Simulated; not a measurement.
**Energy profile**

The step: CH₂F ([CH2][F]) + CH₃F ([CH3][F]) → CH₂F ([CH2][F]) + CH₃F ([CH3][F]); bonds formed: H1–C4; bonds broken: H1–C2 (atoms numbered as in the saddle structure below).

H1  (0.024, 0.007, 0.046)
C2  (-0.030, -1.328, 0.237)
F3  (0.956, -1.858, -0.532)
C4  (0.046, 1.332, -0.208)
F5  (-1.202, 1.790, 0.073)
H6  (0.161, -1.502, 1.297)
H7  (-1.015, -1.644, -0.110)
H8  (0.786, 1.769, 0.465)
H9  (0.274, 1.434, -1.269)
(Å)

Electronic energies by CCSD(T) at an estimated basis limit (MP2 extrapolated from triple and quadruple zeta, plus CCSD(T) − MP2 in triple zeta), on PBE0-D4/def2-TZVP structures; C₂H₅F₂, doublet; no counterpoise correction; spin–orbit coupling, which lowers free halogen atoms and radicals such as OH and SH, is left out. Basis: def2-TZVPP and def2-QZVPP; cores frozen in the correlated methods; orbitals are unrestricted. Extrapolation: Hartree–Fock as exp(−7.88 √X), correlation as X^−2.97.

Task: Give the profile in kcal/mol, counted from the separated reactants. (Judge from chemistry; the value comes from the calculation.)

Result: The calculation gives:
```
                                                                                                                 point  kcal/mol
separated: CH₃F (linked as [CH3][F]; H1, C2, F3, H6, H7; singlet) + CH₂F (linked as [CH2][F]; C4, F5, H8, H9; doublet)      0.00
                                                                                                       start structure     -2.18
                                                                                                                saddle     18.14
                                                                                                         end structure     -2.18
separated: CH₃F (linked as [CH3][F]; H1, C4, F5, H8, H9; singlet) + CH₂F (linked as [CH2][F]; C2, F3, H6, H7; doublet)      0.00
```

No T1 diagnostic of these runs exceeds 0.015. ⟨S²⟩ of the unrestricted Hartree–Fock references: 0.76 to 0.79 (a pure state has 0.75).

For scale, one of the runs: CCSD(T)/def2-TZVPP, 194 basis functions, launched by `dft run in.yaml --threads 4 --pin off --events-out ev --progress --plain --max-ram 9574MiB`. The run took 3 min on 4 CPU threads of a Oxide Virtual Turin-like (shared host), with 6.6 GiB of host memory at its peak.
